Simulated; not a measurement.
A run for the program: R-wB97X-V/def2-TZVPPD on C2H4O2 (a complex). Files ending in .json are basis or fitting sets from the Basis Set Exchange.

Input:
```yaml
crystal:
  periodic: [false, false, false]
  atoms:
    - {symbol: C, position_ang: [0.43440576, -0.15437601, -0.13975507]}
    - {symbol: O, position_ang: [-0.14454213, 0.89753345, -0.22196946]}
    - {symbol: H, position_ang: [-0.10029360, -1.12086560, -0.13961675]}
    - {symbol: H, position_ang: [1.53564523, -0.21590842, -0.08094594]}
    - {symbol: C, position_ang: [-0.07446907, 0.58478254, 2.86174853]}
    - {symbol: O, position_ang: [0.49219073, -0.42183605, 2.52742536]}
    - {symbol: H, position_ang: [-0.23849556, 0.82416025, 3.92808127]}
    - {symbol: H, position_ang: [-0.45260063, 1.30862222, 2.11824686]}
basis:
  gaussian:
    orbitals: def2-TZVPPD.json
hamiltonian:
  xc: {name: wB97X-V}
scf: {lower_state_search: off}
```

Problem. Predict the final total energy.

Solution. -229.0308 hartree.

Problem. How many basis functions does it have, and what does it roughly cost on one machine?

Solution. 222 functions; about 8 core-seconds (a rough figure).
